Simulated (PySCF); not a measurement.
An unknown is described by computed data only.

Formula: C3H8FN.

| Item | Value |
| --- | --- |
| Couplings | largest of the computed one-bond spin–spin couplings (means over like bonds): 19F–13C -230.6, 13C–1H +158.5, 13C–1H +152.3, 13C–1H +136.6, 13C–1H +132.2 (×3), 15N–1H -65.3 (×2), 13C–13C +41.4, 13C–13C +35.2 Hz [B3LYP/pcJ-1, spin–dipole term left out for some pairs] |
| UV, first state | lowest singlet excitation: 6.42 eV (193 nm, f = 0.036) [TDDFT PBE0/def2-SVPD] |
| Triplet | lowest triplet excitation (Tamm–Dancoff): 6.17 eV [TDA PBE0/def2-SVPD] |
| 13C NMR | chemical shifts (computed TMS as zero) by class: 89.4 (1 C), 49.5 (1 C), 24.0 (1 C) ppm [GIAO PBE0/pcSseg-1] |
| XPS | C1s 290.7, C1s 291.7, C1s 292.9, N1s 405.0, F1s 692.4 eV [ΔSCF SCAN, pcX-2 on the ionised atom, pcseg-1 elsewhere, spin-free X2C] |
| Polarisability | 49.0 au [PBE0/def2-SVPD] |
| UV, strongest line | among the 10 lowest singlet transitions: S10 at 9.29 eV (133 nm, f = 0.099) [TDDFT PBE0/def2-SVPD] |
| Dipole | 1.83 D [PBE0/def2-SVPD] |
| Rotational structure | rotational constants A, B, C: 6.539, 4.117, 3.300 GHz [PBE0-D3(BJ)/def2-SVP] |

Gas-phase values; electronic properties from PySCF, density fitting. Levels stand in brackets. NMR shifts are as computed; neighbouring signals can stand in another order in a measured spectrum. Geometry: PBE0-D3(BJ)/def2-SVP, one conformer, isolated molecule. NMR values are class means; diastereotopic atoms form classes of their own.

Problem. Propose a structure and show how it fits.

Solution. Numbering: `[CH3:1][C@H:2]([NH2:3])[CH2:4][F:5]`. Its formula, C3H8FN, gives 0 degrees of unsaturation, so no ring and no π bond. 3 carbons fall into 3 classes; from least to most shielded: sp3 C–F carbon [C4] (89.4 ppm), sp3 carbon bound to nitrogen [C2] (49.5 ppm), methyl carbon [C1] (24.0 ppm). The couplings run between: -230.6 Hz, alkyl fluorine [F5] and sp3 C–F carbon [C4]; +158.5 Hz, sp3 C–F carbon [C4] and its hydrogen; +152.3 Hz, sp3 C–F carbon [C4] and its hydrogen; +136.6 Hz, sp3 carbon bound to nitrogen [C2] and its hydrogen; +132.2 Hz, methyl carbon [C1] and its hydrogen (with 2 like pairs); -65.3 Hz, primary amine nitrogen [N3] and its hydrogen (with 1 like pair); +41.4 Hz, sp3 carbon bound to nitrogen [C2] and sp3 C–F carbon [C4]; +35.2 Hz, methyl carbon [C1] and sp3 carbon bound to nitrogen [C2]. The core levels belong to: C1s 290.7 eV, methyl carbon [C1]; C1s 291.7 eV, sp3 carbon bound to nitrogen [C2]; C1s 292.9 eV, sp3 C–F carbon [C4]; N1s 405.0 eV, primary amine nitrogen [N3]; F1s 692.4 eV, alkyl fluorine [F5]. The optimised geometry has point group C1 and is an asymmetric top. Structure: `C[C@H](N)CF`. The assignments are read from this structure; whether some other isomer fits the data as well wasn't checked. The mirror image fits equally.

The values belong to the conformer `[CH3:1][C@H:2]([NH2:3])[CH2:4][F:5]`: C1–C2–C4–F5 63°, H–N3–C2–C1 52°, H–N3–C2–C1 -64°.

One-bond C–F couplings are unscaled; at this level they come out some 30 % too large in size.

Run times: 5 timed runs behind this (inputs of 13 atoms) took 12 to 36 s of wall time each (median 31 s), on one thread of Arm Neoverse V1. For example: PBE0/pcSseg-1 NMR shielding, 12 s; PBE0-D3(BJ)/def2-SVP geometry optimisation, 30 s; TDDFT PBE0/def2-SVPD, 31 s; B3LYP/pcJ-1 indirect spin-spin coupling, 36 s. The times give a sense of scale, and aren't a controlled comparison. The hosts were shared, so the times are rough.
